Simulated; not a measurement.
## BClH4P (charge -1), SMILES P[BH2-]Cl: an active-space calculation, step by step

Computed with the Python package of the program (0.2.0).

Run as a notebook:

```python
import dft as az

bclh4p = (
    az.Crystal.molecule()
    .atom("P", (1.0903, 0.205, -0.6868))
    .atom("B", (-0.6557, -0.2484, 0.0247))
    .atom("Cl", (-1.9189, 0.9319, -0.6412))
    .atom("H", (1.2626, 1.3505, 0.1902))
    .atom("H", (1.7969, -0.7029, 0.2004))
    .atom("H", (-0.9402, -1.3582, -0.301))
    .atom("H", (-0.635, -0.1779, 1.2138))
)
```

```python
calculation = (
    bclh4p.calculation()
    .basis(gaussian="cc-pVDZ")
    .charge(-1)
    .accuracy("high")
    .scf(lower_state_search="standard")
    .correlation(active_electrons=4, active_orbitals=5)
)
for method in [None]:
    summary = (calculation if method is None else calculation.correlation(method)).run().report
    space = summary["configurations"]
    state = space["states"][0]
    print(method or "casscf", f"total {summary['free_energy_ev'] / 27.211386246:.6f} Ha, active-space state {state['energy']['hartree']:.6f} Ha, mean field {summary['reference_energy_ev'] / 27.211386246:.6f} Ha")
    print("  determinants", state["n_determinants"], " natural occupations", [round(n, 3) for n in space["natural_occupations"]])
```

    casscf total -827.344724 Ha, active-space state -827.344724 Ha, mean field -827.308456 Ha
      determinants 100  natural occupations [1.977, 1.97, 0.024, 0.022, 0.007]

Reading the output:
- These settings explore the input space; basis and method may be short of convergence.
- The geometry is a force-field or estimated start, not a minimum of this method, and the basis set is short of its limit. The active space starts as a window about the frontier orbitals and is then optimised, not chosen by chemistry.
- Anions want diffuse functions, which this basis lacks.
- Finished in 26 s on 1 thread of Arm Neoverse V2, with other jobs on the host, peak memory 0.33 GiB.
